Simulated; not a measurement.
We consider hcp Ru, described by PBEsol (plane waves, PAW).

Numerical settings: plane-wave cutoff 520 eV, 18×18×12 k mesh (along the axes of the cell as run), Fermi–Dirac smearing 0.1 eV, perturbation theory, no spin polarisation, scalar-relativistic PAW data made under PBE.

Computed at the level's own relaxed cell.

Harmonic phonon frequencies (cm⁻¹; i marks an imaginary mode):

| q point | frequencies |
|---|---|
| Γ | ___ |
| M | 141 182 183 214 218 219 |
| K | ___ |
| A | 141 141 141 141 219 219 |

Question: What belongs in the gaps?

Answer: 
- Γ, frequencies: 0 0 0 203 203 267
- K, frequencies: 184 184 210 210 214 267

No imaginary mode appears at these points.

The program is a quantum-chemistry and plane-wave code.
